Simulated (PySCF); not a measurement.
**CH4O2 (methanediol): a chain of runs**

Wanted: a geometry optimisation (HF-D4/6-31G*), then the harmonic vibrations, then the energy (CCSD(T)/6-31G*), then the excited states (TDA-M06-2X/CRENBL) of CH4O2 (methanediol). The job is set up through a Python script.

The results are computed with PySCF 2.14.0.

## (1) The molecule

The species is CH4O2 (7 atoms), typed as a singlet with charge 0. SMILES: `OCO`. The shape comes from a force field and isn't a relaxed structure. The run starts from this shape.

Bond lengths: O1–C2 1.386 Å, C2–O3 1.382 Å, O1–H4 0.989 Å, C2–H5 1.101 Å, C2–H6 1.097 Å, O3–H7 0.975 Å. Angles: O1–C2–O3 106.0°, O1–C2–H5 112.4°, O1–C2–H6 109.8°, O3–C2–H5 110.3°, O3–C2–H6 109.6°, C2–O1–H4 103.6°, C2–O3–H7 110.3°, H5–C2–H6 108.7°.

## (2) A geometry optimisation at HF-D4/6-31G(d) (sfX2C, density fitting, spherical functions, max memory mb 1860) (run 1)

Input file run.py:

```python
# OCO
from pyscf import gto
from pyscf.geomopt.geometric_solver import kernel as optimise

molecule = gto.M(
    atom=[
    ('O', (-1.121700, -0.529600, -0.094100)),
    ('C', (-0.066300, 0.254800, 0.343400)),
    ('O', (1.055000, -0.550300, 0.288000)),
    ('H', (-1.085300, -0.439800, -1.077900)),
    ('H', (0.075700, 1.151400, -0.279800)),
    ('H', (-0.241200, 0.570400, 1.379600)),
    ('H', (1.445000, -0.525000, -0.604900)),
],
    basis='6-31g*',
    spin=0,
    verbose=3,
    max_memory=1860,
)

mf = molecule.RHF()
mf = mf.sfx2c1e()
mf = mf.density_fit()
mf.disp = 'd4'
converged, mol_eq = optimise(mf, maxsteps=100)
print('converged:', converged)
print(mol_eq.tostring())

mf.reset(mol_eq)
molecule = mol_eq
mf.kernel()
e_tot = mf.e_tot
print(f'total energy: {e_tot:.8f} hartree')
```

Command:

```console
$ OMP_NUM_THREADS=1 python run.py
```

What it wrote:

```text
maxiter                   100
[... 35 lines left out ...]
> Convergence Criteria:
[... 21 lines left out ...]
converged SCF energy = -190.005722704855
[... 49 lines left out ...]
converged SCF energy = -190.014365207644
[... 74 lines left out ...]
converged SCF energy = -190.014855452281
[... 63 lines left out ...]
Converged! =D
[... 1 line left out ...]
converged: True
O          -1.15775732       -0.42966589       -0.13030673
C          -0.04900079        0.26439442        0.32469077
O           1.12033459       -0.47750033        0.29951529
H          -1.11975560       -0.53376892       -1.07128986
H           0.07635737        1.18816639       -0.23610106
H          -0.23938706        0.49675263        1.35807397
H           1.43040881       -0.57647830       -0.59028237
converged SCF energy = -190.014858214963
total energy: -190.01485821 hartree
```

It took 2.8 s on 1 thread of AMD EPYC 9B45 (Zen 5), shared host; peak memory 0.17 GiB.

The path in brief:

| step | energy from the first frame kept (eV) | largest force (eV/Å) |
| --- | --- | --- |
| 0 | 0.0000 | 2.7848 |
| 1 | -0.2064 | 0.5872 |
| 2 | -0.2352 | 0.1845 |
| 3 | -0.2418 | 0.1518 |
| 4 | -0.2476 | 0.1513 |
| 5 | -0.2485 | 0.0352 |
| 6 | -0.2486 | 0.0137 |
| 7 | -0.2486 | 0.0022 |

After the run. Bond lengths: O1–C2 1.385 Å, C2–O3 1.385 Å, O1–H4 0.947 Å, C2–H5 1.088 Å, C2–H6 1.076 Å, O3–H7 0.947 Å. Angles: O1–C2–O3 113.7°, O1–C2–H5 110.4°, O1–C2–H6 106.4°, O3–C2–H5 110.4°, O3–C2–H6 106.4°, C2–O1–H4 110.4°, C2–O3–H7 110.4°, H5–C2–H6 109.4°.

## (3) The harmonic vibrations at HF-D4/6-31G(d) (sfX2C, density fitting, spherical functions, max memory mb 1860) (run 2)

Input file input.py:

```python
import numpy
from pyscf import gto, symm
from pyscf.hessian import thermo

mol = gto.M(
    atom=[
    ('O', (-1.136179, -0.206329, -0.255296)),
    ('C', (-0.027254, 0.488351, 0.198509)),
    ('O', (1.142383, -0.252926, 0.172166)),
    ('H', (-1.102318, -0.305001, -1.196987)),
    ('H', (0.098104, 1.412123, -0.362283)),
    ('H', (-0.217640, 0.720710, 1.231892)),
    ('H', (1.448129, -0.357159, -0.718519)),
],
    charge=0,
    verbose=3,
    max_memory=1860,
    basis='6-31g*',
)

calc0 = mol.RHF()
calc0 = calc0.x2c()
calc0 = calc0.density_fit()
calc0.disp = 'd4'
calc0.kernel()

etot = calc0.e_tot
print('Final energy', etot)
hess = calc0.Hessian().kernel()
modes = thermo.harmonic_analysis(mol, hess)
print('frequencies (1/cm)', numpy.round(modes['freq_wavenumber'], 1))
symm.geom.TOLERANCE = 1e-3  # for the symmetry number
th = thermo.thermo(calc0, modes['freq_au'], 800, 101325)
thermo.dump_thermo(mol, th)
```

Command:

```console
$ OMP_NUM_THREADS=1 python input.py
```

What it wrote:

```text
converged SCF energy = -190.014857916912
Final energy -190.01485791691164

WARN: DFTD4 does not support analytical Hessian, using finite difference.

WARN: Mole.unit (angstrom) is changed to Bohr

frequencies (1/cm) [ 160.4  417.   594.5 1103.6 1183.7 1230.9 1264.9 1515.3 1552.2 1607.
 1687.4 3186.6 3349.8 4087.  4087.2]
temperature 800.0000 [K]
pressure 101325.00 [Pa]
Rotational constants [GHz] 44.04916 10.27494 9.17199
Symmetry number 1
Zero-point energy (ZPE) 0.06157 [Eh]   161659.889 [J/mol]
                           tot       elec      trans        rot        vib
Entropy [J/mol/K]       340.885      0.000    177.553    103.837     59.495
Cv [J/mol/K]             91.372      0.000     12.472     12.472     66.428
Cp [J/mol/K]             99.686      0.000     20.786     12.472     66.428
Internal energy [J/mol]                      9977.352   9977.352 188057.055
Internal energy [Eh]   -189.93563  -190.01486
Enthalpy [J/mol]                            16628.920   9977.352 188057.055
Enthalpy [Eh]          -189.93310
Gibbs free energy [J/mol]                  -125413.584 -73092.522 140461.322
Gibbs free energy [Eh] -190.03697
```

Wall time 5.1 s (1 thread of AMD EPYC 9B45 (Zen 5), shared host); peak memory 0.25 GiB.

## (4) A single-point energy at CCSD(T)/6-31G(d) (sfX2C, spherical functions, max memory mb 1860) (run 3)

Input file geometry.xyz:

```xyz
7
CH4O2
O     -1.157757    -0.429666    -0.130307
C     -0.049001     0.264394     0.324691
O      1.120335    -0.477500     0.299515
H     -1.119756    -0.533769    -1.071290
H      0.076357     1.188166    -0.236101
H     -0.239387     0.496753     1.358074
H      1.430409    -0.576478    -0.590282
```

Input file job.py:

```python
# OCO
from pyscf import gto, scf, cc

mol = gto.Mole()
mol.atom = 'geometry.xyz'
mol.spin = 0
mol.basis = '6-31g*'
mol.verbose = 3
mol.max_memory = 1860
mol.build()

calc0 = scf.RHF(mol)
calc0 = calc0.sfx2c1e()
calc0.kernel()

mycc = cc.CCSD(calc0, frozen=3)
mycc.kernel()
e_t = mycc.ccsd_t()
e_final = mycc.e_tot + e_t
print('Final energy', e_final)
calc0.analyze()
```

Command:

```console
$ OMP_NUM_THREADS=1 python job.py
```

What it wrote:

```text
converged SCF energy = -190.004277980726
[... 8 lines left out ...]
MO #5   energy= -1.34274461110428  occ= 2
[... 8 lines left out ...]
MO #14  energy= 0.203789834817794  occ= 0
[... 8 lines left out ...]
MO #23  energy= 1.02944117713132   occ= 0
[... 8 lines left out ...]
MO #32  energy= 1.41598237964345   occ= 0
[... 8 lines left out ...]
MO #41  energy= 2.29754348523052   occ= 0
[... 8 lines left out ...]
MO #50  energy= 3.22263359919017   occ= 0
[... 8 lines left out ...]
Dipole moment(X, Y, Z, Debye):  0.53861,  1.18437, -2.65383
```

Wall time 1.4 s (1 thread of AMD EPYC 9B45 (Zen 5), shared host); peak memory 0.16 GiB.

## (5) The excited states at TDA-M06-2X/CRENBL (core potential, max memory mb 1860, spin of roots singlet) (run 4)

Input file calc.py:

```python
from pyscf import gto, dft, tdscf

mol = gto.M(
    atom='''
O     -1.157757    -0.429666    -0.130307
C     -0.049001     0.264394     0.324691
O      1.120335    -0.477500     0.299515
H     -1.119756    -0.533769    -1.071290
H      0.076357     1.188166    -0.236101
H     -0.239387     0.496753     1.358074
H      1.430409    -0.576478    -0.590282
''',
    basis='crenbl',
    spin=0,
    max_memory=1860,
    charge=0,
    ecp={'O': 'crenbl', 'C': 'crenbl'},
    verbose=4,
)

mf = dft.RKS(mol, xc='m06-2x')
mf.kernel()

e_final = mf.e_tot
print('Final energy', e_final)

td = tdscf.TDA(mf)
td.nstates = 5
td.kernel()
td.analyze()
roots = td.e * 27.211386
osc = td.oscillator_strength()
print('state   eV      nm      f')
for i, (w, f) in enumerate(zip(roots, osc), 1):
    print('%3d %9.4f %8.1f %9.5f' % (i, w, 1239.842 / w, f))
```

Command:

```console
$ OMP_NUM_THREADS=1 python calc.py
```

What it wrote:

```text
PySCF version 2.14.0

[... 74 lines left out ...]
converged SCF energy = -39.9749069335029
Final energy -39.97490693350291
[... 28 lines left out ...]
** Transition electric dipole moments (AU) **
[... 7 lines left out ...]
WARN: ECP detected. Skipping calculation of transition velocity and magnetic dipole moments, which have not yet been implemented.

state   eV      nm      f
  1    7.7137    160.7   0.00050
  2    7.8192    158.6   0.02121
  3    9.1523    135.5   0.03217
  4    9.3494    132.6   0.01340
  5   10.2543    120.9   0.01482
```

Run time: 35 s. Hardware: 1 thread of AMD EPYC 9B45 (Zen 5), shared host; peak memory 0.51 GiB.

The roots found:

| excited state | energy (eV) | strength |
| --- | --- | --- |
| 1 | 7.714 | 0.0005 |
| 2 | 7.819 | 0.0212 |
| 3 | 9.152 | 0.0322 |
| 4 | 9.349 | 0.0134 |
| 5 | 10.254 | 0.0148 |

## (6) Results

| quantity | value |
| --- | --- |
| run 1, HF-D4/6-31G*: total energy at the end | -190.01486 Eh |
| run 1, HF-D4/6-31G*: dipole moment | 2.96 D |
| run 1, HF-D4/6-31G*: HOMO energy | -12.54 eV |
| run 1, HF-D4/6-31G*: LUMO energy | 5.55 eV |
| run 1, HF-D4/6-31G*: HOMO–LUMO gap | 18.08 eV |
| run 1, HF-D4/6-31G*: dispersion energy | -28.11 kJ/mol |
| run 2, HF-D4/6-31G*: lowest harmonic wavenumber | 160 cm⁻¹ |
| run 2, HF-D4/6-31G*: highest harmonic wavenumber | 4087 cm⁻¹ |
| run 2, HF-D4/6-31G*: zero-point energy | 161.7 kJ/mol |
| run 2, HF-D4/6-31G*: ideal-gas entropy at 800 K (symmetry number 1 as used) | 81.5 cal/(mol K) |
| run 3, CCSD(T)/6-31G*: total energy | -190.51651 Eh |
| run 3, CCSD(T)/6-31G*: dipole moment (Hartree–Fock density) | 2.96 D |
| run 3, CCSD(T)/6-31G*: HOMO energy (Hartree–Fock orbitals) | -12.54 eV |
| run 3, CCSD(T)/6-31G*: LUMO energy (Hartree–Fock orbitals) | 5.55 eV |
| run 3, CCSD(T)/6-31G*: HOMO–LUMO gap (Hartree–Fock orbitals) | 18.08 eV |
| run 3, CCSD(T)/6-31G*: correlation energy (3 core orbitals frozen) | -512.2 mEh |
| run 3, CCSD(T)/6-31G*: (T) correction | -9.78 mEh |
| run 3, CCSD(T)/6-31G*: T1 diagnostic | 0.010 |
| run 4, TDA-M06-2X/CRENBL: ground-state or mean-field energy | -39.97491 Eh |
| run 4, TDA-M06-2X/CRENBL: dipole moment (M06-2X Kohn–Sham density) | 3.56 D |
| run 4, TDA-M06-2X/CRENBL: HOMO energy (M06-2X Kohn–Sham orbitals) | -10.10 eV |
| run 4, TDA-M06-2X/CRENBL: LUMO energy (M06-2X Kohn–Sham orbitals) | 1.37 eV |
| run 4, TDA-M06-2X/CRENBL: HOMO–LUMO gap (M06-2X Kohn–Sham orbitals) | 11.47 eV |
| run 4, TDA-M06-2X/CRENBL: lowest singlet excitation energy | 7.71 eV |

The optimisation (run 1, HF-D4/6-31G*) took 7 steps and changed the energy by -0.249 eV. Mulliken charges (run 1, HF-D4/6-31G*) run from -0.76 on O3 to +0.44 on H7; they depend strongly on the basis. All 15 modes are real, so the shape is a minimum at this level. Mulliken charges (run 2, HF-D4/6-31G*) run from -0.76 on O3 to +0.44 on H4. Mulliken charges (run 3, CCSD(T)/6-31G*) of the mean-field density run from -0.76 on O3 to +0.44 on H7. The triples (run 3, CCSD(T)/6-31G*) make up 1.9 % of the correlation energy.
